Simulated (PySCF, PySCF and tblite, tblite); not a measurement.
# C4H9NO: a path driven as ring inversion, and NMR exchange, part 2 of 3

PySCF and tblite. Atoms count from 0. The steps go on from the part before.

## 15. DFT refinement, minimum 2: PBE0-D3(BJ)/def2-SVP

The job: settings as JSON, then the geometry in Å.

```
{"job": {"xc": "PBE0", "basis": "def2-SVP", "kind": "refine"}, "charge": 0, "multiplicity": 1}
C      1.109292    -0.747755     0.062698
C      1.061874     0.597371     0.777610
O      0.301420     1.553824     0.062141
C     -0.785077     0.994816    -0.654857
C     -1.276127    -0.304440    -0.014526
N     -0.232831    -1.322847     0.017551
H      1.540139    -0.593722    -0.938768
H      1.760144    -1.435879     0.610762
H      0.644961     0.457100     1.784891
H      2.065143     1.020112     0.870990
H     -0.479684     0.800095    -1.695726
H     -1.575211     1.750516    -0.663851
H     -1.581721    -0.094797     1.017101
H     -2.146005    -0.681478    -0.553607
H     -0.309320    -1.945046    -0.778571
```

Log:

```text
step      E/eV     max force
  0     -7816.53768   0.6992
  1     -7816.56919   0.1960
  2     -7816.57033   0.0517
  3     -7816.57052   0.0181
  4     -7816.57053   0.0032
```

It took 66 s on 1 thread of Intel Xeon Platinum 8259CL at 2.50GHz, shared host; peak memory 0.59 GiB.

Relaxing gained 0.033 eV and moved the atoms by 0.03 Å on average (rms).

DFT refinement, saddle of leg 3: PBE0-D3(BJ)/def2-SVP:

The job: settings as JSON, then the geometry in Å.

```
{"job": {"xc": "PBE0", "basis": "def2-SVP", "kind": "refine"}, "charge": 0, "multiplicity": 1}
C      1.121577    -0.824895     0.174695
C      1.059701     0.607350     0.709878
O      0.399720     1.480391    -0.179365
C     -0.860288     1.006526    -0.638235
C     -1.251175    -0.331771    -0.004339
N     -0.213970    -1.335040    -0.156870
H      1.775316    -0.841484    -0.703810
H      1.562911    -1.474513     0.940173
H      0.577056     0.619064     1.697418
H      2.067889     1.013256     0.815632
H     -0.794721     0.890769    -1.729808
H     -1.613022     1.773198    -0.417109
H     -1.441960    -0.195916     1.064316
H     -2.168898    -0.699965    -0.465035
H     -0.220135    -1.686968    -1.107541
```

Log:

```text
step      E/eV     max force
  0     -7816.52895   0.7615
  1     -7816.56289   0.1959
  2     -7816.56411   0.0413
  3     -7816.56419   0.0308
  4     -7816.56405   0.0859
  5     -7816.56416   0.0300
  6     -7816.56415   0.0024
```

It took 1.8 min on 1 thread of Intel Xeon Platinum 8259CL at 2.50GHz, shared host; peak memory 0.59 GiB.

Relaxing gained 0.035 eV and moved the atoms by 0.06 Å on average (rms).

DFT refinement, minimum 3: PBE0-D3(BJ)/def2-SVP:

The job: settings as JSON, then the geometry in Å.

```
{"job": {"xc": "PBE0", "basis": "def2-SVP", "kind": "refine"}, "charge": 0, "multiplicity": 1}
C      0.943106    -0.611042     0.688768
C      1.240563     0.712956    -0.016620
O      0.118089     1.577264    -0.002396
C     -1.121033     0.897375     0.082657
C     -1.086346    -0.447753    -0.633076
N     -0.146323    -1.336491     0.045760
H      1.839325    -1.231921     0.711843
H      0.650338    -0.400365     1.723869
H      2.053336     1.248938     0.480909
H      1.541709     0.515642    -1.058218
H     -1.858946     1.559718    -0.376459
H     -1.396670     0.739823     1.134975
H     -2.078308    -0.909101    -0.603592
H     -0.821185    -0.272563    -1.687324
H      0.211335    -2.019077    -0.612285
```

Log:

```text
step      E/eV     max force
  0     -7816.53744   0.7019
  1     -7816.56921   0.1975
  2     -7816.57032   0.0520
  3     -7816.57051   0.0185
  4     -7816.57053   0.0030
```

Wall time 59 s (1 thread of Intel Xeon Platinum 8259CL at 2.50GHz, shared host); peak memory 0.58 GiB.

Gain 0.033 eV; displacement 0.03 Å root mean square.

## 16. DFT refinement, saddle of leg 4: PBE0-D3(BJ)/def2-SVP

The job: settings as JSON, then the geometry in Å.

```
{"job": {"xc": "PBE0", "basis": "def2-SVP", "kind": "refine"}, "charge": 0, "multiplicity": 1}
C      1.024400    -0.672995     0.531826
C      1.234525     0.810484     0.128250
O      0.133489     1.475472    -0.454717
C     -1.107683     0.938197    -0.066938
C     -1.197075    -0.492380    -0.578092
N     -0.244599    -1.298903     0.160780
H      1.861394    -1.252073     0.128593
H      1.091303    -0.736619     1.626415
H      1.545203     1.368681     1.024987
H      2.037661     0.890067    -0.610538
H     -1.865316     1.572124    -0.529948
H     -1.226596     0.958341     1.024881
H     -2.194565    -0.909531    -0.408315
H     -1.004842    -0.471874    -1.664342
H     -0.087300    -2.178993    -0.312840
```

Log:

```text
step      E/eV     max force
  0     -7816.32926   0.8176
  1     -7816.37243   0.1681
  2     -7816.38059   0.2023
  3     -7816.38906   0.1855
  4     -7816.39437   0.2355
  5     -7816.39530   0.2591
  6     -7816.39522   0.6913
  7     -7816.39846   0.1902
  8     -7816.40055   0.0443
  9     -7816.39854   0.4330
 10     -7816.40171   0.0855
 11     -7816.40108   0.0321
 12     -7816.40151   0.0486
 13     -7816.40189   0.0516
 14     -7816.40232   0.0677
 15     -7816.40270   0.0884
 16     -7816.40294   0.1129
 17     -7816.40311   0.1282
 18     -7816.40336   0.1110
 19     -7816.40350   0.1092
 20     -7816.40357   0.1593
 21     -7816.40374   0.1187
 22     -7816.40389   0.0418
 23     -7816.40393   0.0528
 24     -7816.40392   0.0705
```

It took 5 min on 1 thread of Intel Xeon Platinum 8259CL at 2.50GHz, shared host; peak memory 0.59 GiB.

**What went wrong.** The run ended before it met its thresholds. Numbers from the part that failed are no properties of the molecule.

## 17. Shieldings, start: PBE0/pcSseg-1

The job: settings as JSON, then the geometry in Å.

```
{"job": {"kind": "nmr", "xc": "PBE0", "basis": "pcSseg-1", "pop": false}, "charge": 0, "multiplicity": 1}
C      0.995439    -0.806050     0.517550
C      1.190338     0.710157     0.388103
O     -0.027031     1.399897     0.582054
C     -1.015869     0.967090    -0.329170
C     -1.253317    -0.544150    -0.213085
N     -0.023610    -1.299506    -0.395769
H      1.934212    -1.326382     0.320229
H      0.664789    -1.041200     1.533189
H      1.875042     1.087694     1.148973
H      1.595523     0.946528    -0.610708
H     -0.705041     1.214094    -1.358785
H     -1.918051     1.529705    -0.084482
H     -1.631554    -0.773345     0.787209
H     -1.986097    -0.869968    -0.953283
H      0.300813    -1.186574    -1.353937
```

Log:

```text
coarse grid: 12072 points
cycle   1  E = -287.3200926962  dE =  7.784e-01  |g| = 5.618e-01  |ddm| = 3.307e+00
cycle   2  E = -287.2652917904  dE =  5.480e-02  |g| = 7.973e-01  |ddm| = 1.211e+00
cycle   3  E = -287.3814403512  dE = -1.161e-01  |g| = 8.091e-02  |ddm| = 7.677e-01
cycle   4  E = -287.3825233085  dE = -1.083e-03  |g| = 2.718e-02  |ddm| = 7.181e-02
cycle   5  E = -287.3826752323  dE = -1.519e-04  |g| = 9.392e-03  |ddm| = 2.976e-02
cycle   6  E = -287.3826930806  dE = -1.785e-05  |g| = 1.890e-03  |ddm| = 9.046e-03
cycle   7  E = -287.3826937808  dE = -7.002e-07  |g| = 4.884e-04  |ddm| = 1.736e-03
final grid: 115384 points
cycle   8  E = -287.4281110695  dE = -2.902e-05  |g| = 1.197e-02  |ddm| = 2.376e-02
cycle   9  E = -287.4280832475  dE =  2.782e-05  |g| = 1.730e-02  |ddm| = 1.891e-02
cycle  10  E = -287.4281391639  dE = -5.592e-05  |g| = 1.324e-03  |ddm| = 1.143e-02
cycle  11  E = -287.4281395351  dE = -3.711e-07  |g| = 2.124e-04  |ddm| = 1.366e-03
cycle  12  E = -287.4281395439  dE = -8.882e-09  |g| = 3.649e-05  |ddm| = 2.105e-04
cycle  13  E = -287.4281395442  dE = -2.508e-10  |g| = 9.723e-06  |ddm| = 3.951e-05
converged SCF energy = -287.4281395442

GIAO shielding tensors (ppm)
atom      isotropic    diamagn.    paramagn.     s11        s22        s33       span
  0 C      135.464     246.461    -110.997    126.169    131.658    148.565     22.396
  1 C      113.453     245.914    -132.461     91.879    108.027    140.452     48.573
  2 O      286.185     395.518    -109.333    228.098    299.662    330.794    102.696
  3 C      113.434     245.917    -132.483     91.863    108.027    140.412     48.549
  4 C      135.457     246.459    -111.001    126.170    131.657    148.545     22.375
  5 N      215.635     319.044    -103.409    188.613    192.713    265.579     76.966
  6 H       29.097      29.566      -0.469     24.872     27.454     34.965     10.092
  7 H       28.706      29.929      -1.222     24.533     27.669     33.917      9.383
  8 H       27.894      29.261      -1.367     24.191     26.755     32.737      8.546
  9 H       28.393      30.404      -2.011     23.883     27.897     33.399      9.516
 10 H       28.393      30.404      -2.010     23.886     27.896     33.398      9.512
 11 H       27.893      29.260      -1.366     24.191     26.754     32.735      8.545
 12 H       28.706      29.927      -1.221     24.536     27.668     33.915      9.379
 13 H       29.096      29.563      -0.467     24.871     27.453     34.965     10.093
 14 H       31.579      33.347      -1.768     25.336     29.785     39.617     14.281
```

Run time: 17 s. Hardware: 1 thread of Intel Xeon Platinum 8259CL at 2.50GHz, shared host; peak memory 0.72 GiB.

In short: HOMO -6.12 eV, LUMO 1.42 eV; dipole 1.19 D.

## 18. Shieldings, saddle of leg 4: PBE0/pcSseg-1

The job: settings as JSON, then the geometry in Å.

```
{"job": {"kind": "nmr", "xc": "PBE0", "basis": "pcSseg-1", "pop": false}, "charge": 0, "multiplicity": 1}
C      1.024400    -0.672995     0.531826
C      1.234525     0.810484     0.128250
O      0.133489     1.475472    -0.454717
C     -1.107683     0.938197    -0.066938
C     -1.197075    -0.492380    -0.578092
N     -0.244599    -1.298903     0.160780
H      1.861394    -1.252073     0.128593
H      1.091303    -0.736619     1.626415
H      1.545203     1.368681     1.024987
H      2.037661     0.890067    -0.610538
H     -1.865316     1.572124    -0.529948
H     -1.226596     0.958341     1.024881
H     -2.194565    -0.909531    -0.408315
H     -1.004842    -0.471874    -1.664342
H     -0.087300    -2.178993    -0.312840
```

Log:

```text
coarse grid: 12072 points
cycle   1  E = -287.3032012075  dE =  7.723e-01  |g| = 5.606e-01  |ddm| = 3.303e+00
cycle   2  E = -287.2531926616  dE =  5.001e-02  |g| = 7.815e-01  |ddm| = 1.115e+00
cycle   3  E = -287.3636232488  dE = -1.104e-01  |g| = 7.661e-02  |ddm| = 6.993e-01
cycle   4  E = -287.3645787412  dE = -9.555e-04  |g| = 2.721e-02  |ddm| = 6.729e-02
cycle   5  E = -287.3647306454  dE = -1.519e-04  |g| = 9.066e-03  |ddm| = 2.844e-02
cycle   6  E = -287.3647471653  dE = -1.652e-05  |g| = 1.813e-03  |ddm| = 8.168e-03
cycle   7  E = -287.3647477854  dE = -6.201e-07  |g| = 4.260e-04  |ddm| = 1.369e-03
final grid: 115384 points
cycle   8  E = -287.4097830875  dE = -2.521e-05  |g| = 1.177e-02  |ddm| = 2.274e-02
cycle   9  E = -287.4097567468  dE =  2.634e-05  |g| = 1.684e-02  |ddm| = 1.814e-02
cycle  10  E = -287.4098106636  dE = -5.392e-05  |g| = 1.266e-03  |ddm| = 1.102e-02
cycle  11  E = -287.4098110002  dE = -3.367e-07  |g| = 1.976e-04  |ddm| = 1.263e-03
cycle  12  E = -287.4098110077  dE = -7.444e-09  |g| = 3.473e-05  |ddm| = 1.861e-04
cycle  13  E = -287.4098110079  dE = -1.980e-10  |g| = 1.708e-05  |ddm| = 4.520e-05
converged SCF energy = -287.4098110079

GIAO shielding tensors (ppm)
atom      isotropic    diamagn.    paramagn.     s11        s22        s33       span
  0 C      148.980     243.534     -94.554    131.663    144.931    170.346     38.682
  1 C      120.914     240.990    -120.075     90.618    106.491    165.634     75.016
  2 O      317.416     395.191     -77.775    254.071    321.479    376.698    122.627
  3 C      119.323     244.896    -125.574    101.057    104.426    152.485     51.427
  4 C      138.342     245.015    -106.673    124.486    144.857    145.683     21.197
  5 N      242.198     318.434     -76.236    192.363    224.671    309.561    117.198
  6 H       28.866      29.439      -0.573     24.570     27.501     34.526      9.956
  7 H       28.176      29.251      -1.075     23.070     26.956     34.501     11.431
  8 H       27.448      28.500      -1.052     22.395     26.998     32.951     10.555
  9 H       27.389      28.660      -1.271     22.968     26.631     32.570      9.602
 10 H       27.975      28.628      -0.654     23.572     26.868     33.483      9.911
 11 H       28.014      29.778      -1.764     23.953     26.555     33.535      9.582
 12 H       28.724      28.939      -0.215     23.854     27.393     34.924     11.070
 13 H       28.419      29.979      -1.560     24.366     26.656     34.236      9.870
 14 H       31.381      32.365      -0.985     21.224     30.701     42.217     20.993
```

Wall time 17 s (1 thread of Intel Xeon Platinum 8259CL at 2.50GHz, shared host); peak memory 0.73 GiB.

In short: HOMO -6.12 eV, LUMO 1.14 eV; dipole 1.23 D.

## 19. Shieldings, end: PBE0/pcSseg-1

The job: settings as JSON, then the geometry in Å.

```
{"job": {"kind": "nmr", "xc": "PBE0", "basis": "pcSseg-1", "pop": false}, "charge": 0, "multiplicity": 1}
C      1.123752    -0.712352     0.213202
C      1.179555     0.809821     0.354810
O      0.281274     1.438623    -0.530628
C     -1.037332     1.000993    -0.294021
C     -1.155142    -0.515730    -0.454006
N     -0.238752    -1.137440     0.487247
H      1.450984    -0.985788    -0.805467
H      1.794769    -1.176473     0.938255
H      0.930778     1.080678     1.391691
H      2.171846     1.188960     0.105140
H     -1.667150     1.520206    -1.018202
H     -1.343275     1.276365     0.726189
H     -2.173244    -0.834352    -0.223435
H     -0.923839    -0.780861    -1.500701
H     -0.311714    -2.148955     0.438806
```

Log:

```text
coarse grid: 12072 points
cycle   1  E = -287.3227937359  dE =  7.903e-01  |g| = 5.532e-01  |ddm| = 3.325e+00
cycle   2  E = -287.2720657733  dE =  5.073e-02  |g| = 7.776e-01  |ddm| = 1.144e+00
cycle   3  E = -287.3824982849  dE = -1.104e-01  |g| = 7.546e-02  |ddm| = 7.325e-01
cycle   4  E = -287.3833993790  dE = -9.011e-04  |g| = 2.849e-02  |ddm| = 6.726e-02
cycle   5  E = -287.3835681164  dE = -1.687e-04  |g| = 9.031e-03  |ddm| = 2.969e-02
cycle   6  E = -287.3835842746  dE = -1.616e-05  |g| = 1.948e-03  |ddm| = 8.396e-03
cycle   7  E = -287.3835849882  dE = -7.136e-07  |g| = 4.660e-04  |ddm| = 1.447e-03
final grid: 115384 points
cycle   8  E = -287.4299615184  dE = -3.392e-05  |g| = 1.195e-02  |ddm| = 2.678e-02
cycle   9  E = -287.4299335325  dE =  2.799e-05  |g| = 1.725e-02  |ddm| = 1.915e-02
cycle  10  E = -287.4299899695  dE = -5.644e-05  |g| = 1.277e-03  |ddm| = 1.153e-02
cycle  11  E = -287.4299903075  dE = -3.380e-07  |g| = 2.783e-04  |ddm| = 1.354e-03
cycle  12  E = -287.4299903227  dE = -1.517e-08  |g| = 4.224e-05  |ddm| = 2.703e-04
cycle  13  E = -287.4299903230  dE = -3.257e-10  |g| = 1.843e-05  |ddm| = 5.544e-05
converged SCF energy = -287.4299903230

GIAO shielding tensors (ppm)
atom      isotropic    diamagn.    paramagn.     s11        s22        s33       span
  0 C      135.245     247.366    -112.121    118.425    139.230    148.078     29.653
  1 C      115.209     243.529    -128.320     94.165    104.124    147.338     53.173
  2 O      288.588     395.018    -106.430    234.416    299.884    331.464     97.048
  3 C      115.213     243.539    -128.325     94.169    104.137    147.334     53.165
  4 C      135.257     247.366    -112.110    118.456    139.244    148.069     29.613
  5 N      213.271     318.511    -105.239    189.870    202.621    247.323     57.452
  6 H       28.744      30.233      -1.490     24.420     27.526     34.285      9.865
  7 H       29.096      29.599      -0.503     25.280     27.134     34.873      9.593
  8 H       27.955      29.245      -1.290     23.391     27.276     33.197      9.806
  9 H       27.909      28.618      -0.709     23.723     26.782     33.223      9.500
 10 H       27.909      28.623      -0.714     23.723     26.782     33.223      9.501
 11 H       27.956      29.251      -1.295     23.394     27.277     33.197      9.804
 12 H       29.097      29.606      -0.508     25.280     27.137     34.876      9.596
 13 H       28.745      30.238      -1.493     24.421     27.528     34.287      9.866
 14 H       30.879      32.145      -1.266     22.426     28.861     41.351     18.926
```

Run time: 17 s. Hardware: 1 thread of Intel Xeon Platinum 8259CL at 2.50GHz, shared host; peak memory 0.73 GiB.

In short: HOMO -6.51 eV, LUMO 1.47 eV; dipole 1.60 D.

## 20. Single-point energy, saddle of leg 1: PBE0/pcSseg-1

The job: settings as JSON, then the geometry in Å.

```
{"job": {"kind": "sp", "xc": "PBE0", "basis": "pcSseg-1", "pop": false}, "charge": 0, "multiplicity": 1}
C      0.977420    -0.815722     0.505250
C      1.279144     0.685454     0.374035
O      0.227938     1.492525    -0.136984
C     -1.074424     0.975110    -0.369195
C     -1.239595    -0.546618    -0.217981
N     -0.007891    -1.271330    -0.453951
H      1.900184    -1.383617     0.371801
H      0.577801    -1.038699     1.499447
H      1.572429     1.093307     1.351022
H      2.118862     0.831134    -0.318896
H     -1.321888     1.271286    -1.397308
H     -1.768365     1.492491     0.307454
H     -1.561290    -0.794472     0.798433
H     -2.003378    -0.899251    -0.913621
H      0.323052    -1.091598    -1.399504
```

Log:

```text
coarse grid: 12072 points
cycle   1  E = -287.3036002028  dE =  7.609e-01  |g| = 5.677e-01  |ddm| = 3.304e+00
cycle   2  E = -287.2538355671  dE =  4.976e-02  |g| = 7.877e-01  |ddm| = 1.180e+00
cycle   3  E = -287.3648876732  dE = -1.111e-01  |g| = 7.981e-02  |ddm| = 7.374e-01
cycle   4  E = -287.3659733038  dE = -1.086e-03  |g| = 2.484e-02  |ddm| = 6.885e-02
cycle   5  E = -287.3661000393  dE = -1.267e-04  |g| = 9.187e-03  |ddm| = 2.791e-02
cycle   6  E = -287.3661175540  dE = -1.751e-05  |g| = 1.746e-03  |ddm| = 8.995e-03
cycle   7  E = -287.3661181351  dE = -5.810e-07  |g| = 4.412e-04  |ddm| = 1.549e-03
final grid: 115384 points
cycle   8  E = -287.4118678015  dE = -2.603e-05  |g| = 1.150e-02  |ddm| = 2.256e-02
cycle   9  E = -287.4118433281  dE =  2.447e-05  |g| = 1.639e-02  |ddm| = 1.838e-02
cycle  10  E = -287.4118940863  dE = -5.076e-05  |g| = 1.272e-03  |ddm| = 1.116e-02
cycle  11  E = -287.4118944258  dE = -3.395e-07  |g| = 2.055e-04  |ddm| = 1.307e-03
cycle  12  E = -287.4118944340  dE = -8.190e-09  |g| = 3.118e-05  |ddm| = 1.835e-04
cycle  13  E = -287.4118944341  dE = -1.792e-10  |g| = 1.103e-05  |ddm| = 3.544e-05
converged SCF energy = -287.4118944341
```

Wall time 8.4 s (1 thread of Intel Xeon Platinum 8259CL at 2.50GHz, shared host); peak memory 0.56 GiB.

This run: HOMO -6.40 eV, LUMO 1.25 eV; dipole 0.53 D.

**Single-point energy, minimum 1: PBE0/pcSseg-1**

The job: settings as JSON, then the geometry in Å.

```
{"job": {"kind": "sp", "xc": "PBE0", "basis": "pcSseg-1", "pop": false}, "charge": 0, "multiplicity": 1}
C      0.968055    -0.815576     0.520884
C      1.252785     0.692877     0.299472
O      0.363127     1.232231    -0.655285
C     -0.984272     0.980231    -0.318957
C     -1.254892    -0.547600    -0.283352
N     -0.021669    -1.302831    -0.422161
H      1.879446    -1.403189     0.402696
H      0.573721    -0.988510     1.526291
H      1.166216     1.250104     1.245195
H      2.248793     0.855773    -0.115726
H     -1.574471     1.475540    -1.091228
H     -1.214022     1.440915     0.653880
H     -1.710584    -0.830558     0.670358
H     -1.928493    -0.843668    -1.088237
H      0.338212    -1.172922    -1.365154
```

Log:

```text
coarse grid: 12072 points
cycle   1  E = -287.3150657706  dE =  7.652e-01  |g| = 5.486e-01  |ddm| = 3.320e+00
cycle   2  E = -287.2662509555  dE =  4.881e-02  |g| = 7.686e-01  |ddm| = 1.156e+00
cycle   3  E = -287.3728056428  dE = -1.066e-01  |g| = 8.147e-02  |ddm| = 7.443e-01
cycle   4  E = -287.3739237981  dE = -1.118e-03  |g| = 2.599e-02  |ddm| = 7.465e-02
cycle   5  E = -287.3740621467  dE = -1.383e-04  |g| = 9.305e-03  |ddm| = 2.903e-02
cycle   6  E = -287.3740798053  dE = -1.766e-05  |g| = 1.926e-03  |ddm| = 9.105e-03
cycle   7  E = -287.3740805211  dE = -7.158e-07  |g| = 4.452e-04  |ddm| = 1.632e-03
final grid: 115384 points
cycle   8  E = -287.4194214172  dE = -2.803e-05  |g| = 1.212e-02  |ddm| = 2.649e-02
cycle   9  E = -287.4193918717  dE =  2.955e-05  |g| = 1.768e-02  |ddm| = 1.932e-02
cycle  10  E = -287.4194500298  dE = -5.816e-05  |g| = 1.321e-03  |ddm| = 1.201e-02
cycle  11  E = -287.4194504030  dE = -3.732e-07  |g| = 1.955e-04  |ddm| = 1.357e-03
cycle  12  E = -287.4194504105  dE = -7.505e-09  |g| = 3.726e-05  |ddm| = 1.939e-04
cycle  13  E = -287.4194504108  dE = -2.792e-10  |g| = 9.400e-06  |ddm| = 4.634e-05
converged SCF energy = -287.4194504108
```

Wall time 8.2 s (1 thread of Intel Xeon Platinum 8259CL at 2.50GHz, shared host); peak memory 0.57 GiB.

This run: HOMO -6.31 eV, LUMO 1.28 eV; dipole 0.64 D.

Single-point energy, minimum 2: PBE0/pcSseg-1:

The job: settings as JSON, then the geometry in Å.

```
{"job": {"kind": "sp", "xc": "PBE0", "basis": "pcSseg-1", "pop": false}, "charge": 0, "multiplicity": 1}
C      1.109292    -0.747755     0.062698
C      1.061874     0.597371     0.777610
O      0.301420     1.553824     0.062141
C     -0.785077     0.994816    -0.654857
C     -1.276127    -0.304440    -0.014526
N     -0.232831    -1.322847     0.017551
H      1.540139    -0.593722    -0.938768
H      1.760144    -1.435879     0.610762
H      0.644961     0.457100     1.784891
H      2.065143     1.020112     0.870990
H     -0.479684     0.800095    -1.695726
H     -1.575211     1.750516    -0.663851
H     -1.581721    -0.094797     1.017101
H     -2.146005    -0.681478    -0.553607
H     -0.309320    -1.945046    -0.778571
```

Log:

```text
coarse grid: 12072 points
cycle   1  E = -287.3073339002  dE =  7.791e-01  |g| = 5.681e-01  |ddm| = 3.316e+00
cycle   2  E = -287.2562109542  dE =  5.112e-02  |g| = 7.916e-01  |ddm| = 1.125e+00
cycle   3  E = -287.3695748478  dE = -1.134e-01  |g| = 7.571e-02  |ddm| = 6.981e-01
cycle   4  E = -287.3705080729  dE = -9.332e-04  |g| = 2.682e-02  |ddm| = 6.572e-02
cycle   5  E = -287.3706551700  dE = -1.471e-04  |g| = 9.109e-03  |ddm| = 2.853e-02
cycle   6  E = -287.3706718975  dE = -1.673e-05  |g| = 1.745e-03  |ddm| = 8.280e-03
cycle   7  E = -287.3706724729  dE = -5.754e-07  |g| = 4.538e-04  |ddm| = 1.401e-03
final grid: 115384 points
cycle   8  E = -287.4172005511  dE = -4.027e-05  |g| = 1.183e-02  |ddm| = 3.222e-02
cycle   9  E = -287.4171742773  dE =  2.627e-05  |g| = 1.691e-02  |ddm| = 1.837e-02
cycle  10  E = -287.4172285523  dE = -5.427e-05  |g| = 1.260e-03  |ddm| = 1.083e-02
cycle  11  E = -287.4172288726  dE = -3.203e-07  |g| = 2.969e-04  |ddm| = 1.308e-03
cycle  12  E = -287.4172288902  dE = -1.756e-08  |g| = 4.242e-05  |ddm| = 2.790e-04
cycle  13  E = -287.4172288905  dE = -3.286e-10  |g| = 1.307e-05  |ddm| = 4.250e-05
converged SCF energy = -287.4172288905
```

It took 8.4 s on 1 thread of Intel Xeon Platinum 8259CL at 2.50GHz, shared host; peak memory 0.57 GiB.

Key values: HOMO -6.28 eV, LUMO 1.23 eV; dipole 1.48 D.

(Part 2 of 3 ends here.)
